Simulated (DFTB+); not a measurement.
**DFTB2 run of C5H8 (1,1-dimethylallene)**

What is the energy change on altering one bond length of C5H8 (1,1-dimethylallene) at DFTB2? 

Program for the calculation: DFTB+ 25.1.

4 further runs of the same task are left out: 4 set aside as unsound or not needed.

## Step 1: The molecule

C5H8 has 13 atoms, charge 0, and is taken as a singlet. As SMILES, `C=C=C(C)C`. The shape is that of a PBE0-D4/def2-TZVP optimisation.

Bond lengths: C1–C2 1.301 Å, C2–C3 1.304 Å, C3–C4 1.501 Å, C3–C5 1.501 Å, C1–H6 1.086 Å, C1–H7 1.086 Å, C4–H8 1.095 Å, C4–H9 1.089 Å, C4–H10 1.095 Å, C5–H11 1.095 Å, C5–H12 1.095 Å, C5–H13 1.089 Å. Some angles: C1–C2–C3 180.0°, C2–C3–C4 121.6°, C2–C3–C5 121.6°, C4–C3–C5 116.8°, C2–C1–H6 121.4°, C2–C1–H7 121.4°, C3–C4–H8 110.4°, C3–C4–H9 111.7°, C3–C4–H10 110.4°, C3–C5–H11 110.4°.

## Step 2: Energy and gradient at DFTB2

geo.xyz

```xyz
13

C     -1.820820     0.665170    -1.416290
C     -0.833910     0.304840    -0.648500
C      0.155090    -0.056520     0.120770
C      0.831080     0.916070     1.043000
C      0.672960    -1.465510     0.126930
H     -2.851840     0.603780    -1.080100
H     -1.649170     1.040300    -2.421080
H      0.757220     0.573430     2.080400
H      0.391020     1.910190     0.974110
H      1.897460     0.989890     0.805400
H      0.590230    -1.898640     1.129240
H      1.733980    -1.483800    -0.143160
H      0.126690    -2.099200    -0.570700
```

dftb_in.hsd

```
Geometry = xyzFormat {
  <<< "geo.xyz"
}
Hamiltonian = DFTB {
  SCC = Yes
  SlaterKosterFiles = Type2FileNames {
    Prefix = "slakos/"
    Separator = ""
    Suffix = ".spl"
    LowerCaseTypeName = Yes
  }
  MaxAngularMomentum {
    C = "p"
    H = "s"
  }
  SCCTolerance = 1e-08
  MaxSCCIterations = 300
  Filling = Fermi {
    Temperature [Kelvin] = 300
  }
  SpinPolarisation = Colinear {
    UnpairedElectrons = 0
  }
  SpinConstants {
    ShellResolvedSpin = No
    C = -0.023
    H = -0.072
  }
}
Analysis {
  PrintForces = Yes
}
Options {
  WriteResultsTag = Yes
}
InputVersion = 25.1
```

On the command line:

```console
$ dftb+ > dftb.out
```

What it wrote:

```text
|  DFTB+ development version (commit: a23bfb2)

Reading input file 'dftb_in.hsd'
Parser version: 14

--------------------------------------------------------------------------------
Reading SK-files:
./slakos/cc.spl
./slakos/ch.spl
./slakos/hh.spl
Done.

Processed input in HSD format written to 'dftb_pin.hsd'

Starting initialization...
--------------------------------------------------------------------------------
OpenMP threads:              1
Chosen random seed:          187510111
Current stacksize:           unlimited
Mode:                        Static calculation
Self consistent charges:     Yes
SCC-tolerance:                 0.100000E-07
Max. scc iterations:                    300
Shell resolved Hubbard:      No
Spin polarisation:           Yes
Nr. of up electrons:            14.000000
Nr. of down electrons:          14.000000
Periodic boundaries:         No
Electronic solver:           Relatively robust
Mixer:                       Broyden mixer
Mixing parameter:                  0.200000
Nr. of chrg. vec. in memory:            300
Max. SCC-cycles:                        300
Electronic temperature:              0.950045E-03 H      0.258520E-01 eV
Initial charges:             Set automatically (system chrg:   0.000E+00)
Included shells:             C:  s, p
                             H:  s
Spin coupling constants:     C   1(s)-1(s):  -0.230000E-01
                             C   1(s)-2(p):  -0.230000E-01
                             C   2(p)-1(s):  -0.230000E-01
                             C   2(p)-2(p):  -0.230000E-01
                             H   1(s)-1(s):  -0.720000E-01
Extra options:
                             Mulliken analysis
                             Force calculation
Force type                   original

--------------------------------------------------------------------------------

***  Geometry step: 0

 iSCC Total electronic   Diff electronic      SCC error
    1   -0.11844324E+02    0.00000000E+00    0.50397854E+00
    2   -0.11845834E+02   -0.11844324E+02    0.77486744E-01
    3   -0.11847358E+02   -0.15094357E-02    0.42428844E-01
    4   -0.11848219E+02   -0.15240227E-02    0.13780282E-01
    5   -0.11848238E+02   -0.86130949E-03    0.70570365E-03
    6   -0.11848239E+02   -0.19268893E-04    0.33246357E-03
    7   -0.11848239E+02   -0.54003632E-06    0.25429109E-03
    8   -0.11848239E+02   -0.13066548E-06    0.39929037E-05
    9   -0.11848239E+02   -0.16455758E-07    0.20186203E-05
   10   -0.11848239E+02   -0.26645353E-11    0.49502994E-06
   11   -0.11848239E+02   -0.49915627E-12    0.15776517E-07
   12   -0.11848239E+02   -0.14210855E-13    0.44680709E-08

Total Energy:                      -11.5442105907 H         -314.1340 eV
Extrapolated to 0K:                -11.5442105907 H         -314.1340 eV
Total Mermin free energy:          -11.5442105907 H         -314.1340 eV
Force related energy:              -11.5442105907 H         -314.1340 eV

--------------------------------------------------------------------------------
--------------------------------------------------------------------------------
SCC                                    +       0.01 ( 81.8%)       0.02 ( 88.9%)
--------------------------------------------------------------------------------
Missing                                +       0.00 ( 18.2%)       0.00 ( 11.1%)
Total                                  =       0.01 (100.0%)       0.02 (100.0%)
--------------------------------------------------------------------------------
```

detailed.out:

```text
Fermi distribution function

Calculation with static geometry

********************************************************************************
 iSCC Total electronic   Diff electronic      SCC error
   12   -0.11848239E+02   -0.14210855E-13    0.44680709E-08
********************************************************************************

 Total charge:    -0.00000000

 Atomic gross charges (e)
 Atom           Charge
    1      -0.20780225
    2      -0.03753292
    3       0.00908956
    4      -0.16390892
    5      -0.16391655
    6       0.09193500
    7       0.09193514
    8       0.06187429
    9       0.06632674
   10       0.06189723
   11       0.06189460
   12       0.06187909
   13       0.06632897

Nr. of electrons (up):     14.00000000
Atom populations (up)
 Atom       Population
    1       2.10390113
    2       2.01876646
    3       1.99545522
    4       2.08195446
    5       2.08195827
    6       0.45403250
    7       0.45403243
    8       0.46906285
    9       0.46683663
   10       0.46905139
   11       0.46905270
   12       0.46906045
   13       0.46683551

l-shell populations (up)
 Atom Sh.   l       Population
    1   1   0       0.61680420
    1   2   1       1.48709692
    2   1   0       0.60225132
    2   2   1       1.41651514
    3   1   0       0.58018709
    3   2   1       1.41526813
    4   1   0       0.62537408
    4   2   1       1.45658038
    5   1   0       0.62537856
    5   2   1       1.45657971
    6   1   0       0.45403250
    7   1   0       0.45403243
    8   1   0       0.46906285
    9   1   0       0.46683663
   10   1   0       0.46905139
   11   1   0       0.46905270
   12   1   0       0.46906045
   13   1   0       0.46683551

[... 100 lines left out ...]
Spin  up
Fermi level:                        -0.1167049247 H           -3.1757 eV
Band energy:                        -5.6643872098 H         -154.1358 eV
TS:                                  0.0000000000 H            0.0000 eV
Band free energy (E-TS):            -5.6643872098 H         -154.1358 eV
Extrapolated E(0K):                 -5.6643872098 H         -154.1358 eV
Input / Output electrons (up):     14.0000000000     14.0000000000

Spin  down
Fermi level:                        -0.1167049247 H           -3.1757 eV
Band energy:                        -5.6643872098 H         -154.1358 eV
TS:                                  0.0000000000 H            0.0000 eV
Band free energy (E-TS):            -5.6643872098 H         -154.1358 eV
Extrapolated E(0K):                 -5.6643872098 H         -154.1358 eV
Input / Output electrons (down):     14.0000000000     14.0000000000

Energy H0:                         -11.8528627706 H         -322.5328 eV
Energy SCC:                          0.0046239815 H            0.1258 eV
Energy SPIN:                         0.0000000000 H            0.0000 eV
Total Electronic energy:           -11.8482387891 H         -322.4070 eV
Repulsive energy:                    0.3040281984 H            8.2730 eV
Total energy:                      -11.5442105907 H         -314.1340 eV
Extrapolated to 0:                 -11.5442105907 H         -314.1340 eV
Total Mermin free energy:          -11.5442105907 H         -314.1340 eV
Force related energy:              -11.5442105907 H         -314.1340 eV

Non-constrained calculation

SCC converged

Total Forces
    1     -0.007083095091      0.002583909554     -0.005509366299
    2     -0.009898806441      0.003627331206     -0.007693998486
    3      0.023769950042     -0.008697503886      0.018481824616
[... 9 lines of this table left out ...]
   13     -0.002064976797     -0.002076001148     -0.002528895751

Maximal derivative component:        0.237700E-01 au

Dipole moment:    0.17615158   -0.06440567    0.13694465 au
Dipole moment:    0.44773268   -0.16370289    0.34807860 Debye
```

Run time: 0.04 s. Hardware: 1 thread of AMD EPYC 9R45 (Zen 5), shared host.

## Step 3: The distorted shape at the same level

mol.xyz

```xyz
13

C     -2.673888     0.606116    -1.226218
C     -1.686978     0.245786    -0.458428
C     -0.697978    -0.115574     0.310842
C     -0.021988     0.857016     1.233072
C     -0.180108    -1.524564     0.317002
H     -3.704908     0.544726    -0.890028
H     -2.502238     0.981246    -2.231008
H     -0.095848     0.514376     2.270472
H     -0.462048     1.851136     1.164182
H      1.897460     0.989890     0.805400
H     -0.262838    -1.957694     1.319312
H      0.880912    -1.542854     0.046912
H     -0.726378    -2.158254    -0.380628
```

dftb_in.hsd, as its differences from that of step 2:

```diff
@@ -1,4 +1,5 @@
 Geometry = xyzFormat {
-  <<< "geo.xyz"
+  <<< "mol.xyz"
 }
+
 Hamiltonian = DFTB {
@@ -18,3 +19,3 @@
   Filling = Fermi {
-    Temperature [Kelvin] = 300
+    Temperature [K] = 300
   }
@@ -29,2 +30,3 @@
 }
+
 Analysis {
@@ -32,2 +34,3 @@
 }
+
 Options {
@@ -35,2 +38,5 @@
 }
-InputVersion = 25.1
+
+ParserOptions {
+  ParserVersion = 14
+}
```

On the command line:

```console
$ dftb+ > run.log
```

What it wrote:

```text
|  DFTB+ development version (commit: a23bfb2)

Reading input file 'dftb_in.hsd'
Parser version: 14

--------------------------------------------------------------------------------
Reading SK-files:
./slakos/cc.spl
./slakos/ch.spl
./slakos/hh.spl
Done.

Processed input in HSD format written to 'dftb_pin.hsd'

Starting initialization...
--------------------------------------------------------------------------------
OpenMP threads:              1
Chosen random seed:          187510165
Current stacksize:           unlimited
Mode:                        Static calculation
Self consistent charges:     Yes
SCC-tolerance:                 0.100000E-07
Max. scc iterations:                    300
Shell resolved Hubbard:      No
Spin polarisation:           Yes
Nr. of up electrons:            14.000000
Nr. of down electrons:          14.000000
Periodic boundaries:         No
Electronic solver:           Relatively robust
Mixer:                       Broyden mixer
Mixing parameter:                  0.200000
Nr. of chrg. vec. in memory:            300
Max. SCC-cycles:                        300
Electronic temperature:              0.950045E-03 H      0.258520E-01 eV
Initial charges:             Set automatically (system chrg:   0.000E+00)
Included shells:             C:  s, p
                             H:  s
Spin coupling constants:     C   1(s)-1(s):  -0.230000E-01
                             C   1(s)-2(p):  -0.230000E-01
                             C   2(p)-1(s):  -0.230000E-01
                             C   2(p)-2(p):  -0.230000E-01
                             H   1(s)-1(s):  -0.720000E-01
Extra options:
                             Mulliken analysis
                             Force calculation
Force type                   original

--------------------------------------------------------------------------------

***  Geometry step: 0

 iSCC Total electronic   Diff electronic      SCC error
    1   -0.11714401E+02    0.00000000E+00    0.49966838E+00
    2   -0.11682223E+02   -0.11714401E+02    0.27975397E+00
    3   -0.11719461E+02    0.32178272E-01    0.69562630E-01
    4   -0.11721750E+02   -0.37238152E-01    0.12883017E-01
    5   -0.11721878E+02   -0.22894740E-02    0.87649253E-02
    6   -0.11721873E+02   -0.12794085E-03    0.75793151E-02
    7   -0.11721905E+02    0.50126707E-05    0.66104047E-03
    8   -0.11721905E+02   -0.31321334E-04    0.16514511E-03
    9   -0.11721905E+02   -0.33214793E-06    0.10294643E-03
   10   -0.11721905E+02   -0.10671661E-07    0.36275100E-05
   11   -0.11721905E+02   -0.63107688E-08    0.17886952E-05
   12   -0.11721905E+02   -0.25863756E-11    0.66960196E-06
   13   -0.11721905E+02   -0.14406254E-11    0.32942486E-06
   14   -0.11721905E+02   -0.19717561E-12    0.82445164E-08

Total Energy:                      -11.4204619057 H         -310.7666 eV
Extrapolated to 0K:                -11.4204619057 H         -310.7666 eV
Total Mermin free energy:          -11.4204619057 H         -310.7666 eV
Force related energy:              -11.4204619057 H         -310.7666 eV

--------------------------------------------------------------------------------
--------------------------------------------------------------------------------
SCC                                    +       0.01 ( 83.5%)       0.02 ( 90.0%)
--------------------------------------------------------------------------------
Missing                                +       0.00 ( 16.5%)       0.00 ( 10.0%)
Total                                  =       0.01 (100.0%)       0.02 (100.0%)
--------------------------------------------------------------------------------
```

detailed.out:

```text
Fermi distribution function

Calculation with static geometry

********************************************************************************
 iSCC Total electronic   Diff electronic      SCC error
   14   -0.11721905E+02   -0.19717561E-12    0.82445164E-08
********************************************************************************

 Total charge:    -0.00000000

 Atomic gross charges (e)
 Atom           Charge
    1      -0.20716002
    2      -0.00930510
    3       0.02598193
    4      -0.12427278
    5      -0.16563389
    6       0.10037354
    7       0.10345110
    8       0.07988108
    9       0.07911289
   10      -0.08611080
   11       0.06448525
   12       0.07400200
   13       0.06519479

Nr. of electrons (up):     14.00000000
Atom populations (up)
 Atom       Population
    1       2.10358001
    2       2.00465255
    3       1.98700904
    4       2.06213639
    5       2.08281694
    6       0.44981323
    7       0.44827445
    8       0.46005946
    9       0.46044356
   10       0.54305540
   11       0.46775737
   12       0.46299900
   13       0.46740260

l-shell populations (up)
 Atom Sh.   l       Population
    1   1   0       0.61769551
    1   2   1       1.48588450
    2   1   0       0.60414911
    2   2   1       1.40050344
    3   1   0       0.58116817
    3   2   1       1.40584087
    4   1   0       0.66147249
    4   2   1       1.40066390
    5   1   0       0.62577776
    5   2   1       1.45703918
    6   1   0       0.44981323
    7   1   0       0.44827445
    8   1   0       0.46005946
    9   1   0       0.46044356
   10   1   0       0.54305540
   11   1   0       0.46775737
   12   1   0       0.46299900
   13   1   0       0.46740260

[... 100 lines left out ...]
Spin  up
Fermi level:                        -0.1765329875 H           -4.8037 eV
Band energy:                        -5.6975625631 H         -155.0386 eV
TS:                                  0.0000000000 H            0.0000 eV
Band free energy (E-TS):            -5.6975625631 H         -155.0386 eV
Extrapolated E(0K):                 -5.6975625631 H         -155.0386 eV
Input / Output electrons (up):     14.0000000000     14.0000000000

Spin  down
Fermi level:                        -0.1765329875 H           -4.8037 eV
Band energy:                        -5.6975625631 H         -155.0386 eV
TS:                                  0.0000000000 H            0.0000 eV
Band free energy (E-TS):            -5.6975625631 H         -155.0386 eV
Extrapolated E(0K):                 -5.6975625631 H         -155.0386 eV
Input / Output electrons (down):     14.0000000000     14.0000000000

Energy H0:                         -11.7269196241 H         -319.1057 eV
Energy SCC:                          0.0050145476 H            0.1365 eV
Energy SPIN:                         0.0000000000 H            0.0000 eV
Total Electronic energy:           -11.7219050765 H         -318.9693 eV
Repulsive energy:                    0.3014431708 H            8.2027 eV
Total energy:                      -11.4204619057 H         -310.7666 eV
Extrapolated to 0:                 -11.4204619057 H         -310.7666 eV
Total Mermin free energy:          -11.4204619057 H         -310.7666 eV
Force related energy:              -11.4204619057 H         -310.7666 eV

Non-constrained calculation

SCC converged

Total Forces
    1     -0.006416075257      0.001698469131     -0.002903308049
    2     -0.017025245293      0.010630074802     -0.017731039800
    3      0.052296134317     -0.000142893243      0.036804511966
[... 9 lines of this table left out ...]
   13     -0.002214988382     -0.002230705500     -0.002544240793

Maximal derivative component:        0.691769E-01 au

Dipole moment:   -0.47886096   -0.20310083    0.01575084 au
Dipole moment:   -1.21714325   -0.51623085    0.04003465 Debye
```

It took 0.06 s on 1 thread of AMD EPYC 9R45 (Zen 5), shared host.

## Step 4: What came out

At DFTB2:

```
                                                          quantity         value
                                         first shape: total energy  -11.54421 Eh
                                        first shape: dipole moment        0.59 D
                                          first shape: HOMO energy      -6.03 eV
                                          first shape: LUMO energy      -0.32 eV
                                        first shape: HOMO–LUMO gap       5.71 eV
                             first shape: largest force on an atom    1.612 eV/Å
                                     distorted shape: total energy  -11.42046 Eh
                                    distorted shape: dipole moment        1.32 D
                                      distorted shape: HOMO energy      -6.16 eV
                                      distorted shape: LUMO energy      -3.45 eV
                                    distorted shape: HOMO–LUMO gap       2.72 eV
                         distorted shape: largest force on an atom    3.651 eV/Å
energy change with the C4–H10 bond stretched from 1.095 to 1.971 Å      3.367 eV
```

What this shows: With the C4–H10 bond stretched from 1.095 to 1.971 Å the energy rises by 3.37 eV (325 kJ/mol). The first shape isn't relaxed at this level, so the change isn't measured from a minimum. The largest force (first shape) is 1.61 eV/Å: the shape isn't a stationary point for this species at this level. The dipole (first shape) comes from point charges on the atoms alone, without atomic dipoles, so it is partial. The dipole (distorted shape) comes from point charges on the atoms alone, without atomic dipoles, so it is partial. Mulliken charges (distorted shape) run from -0.21 on C1 to +0.10 on H7.
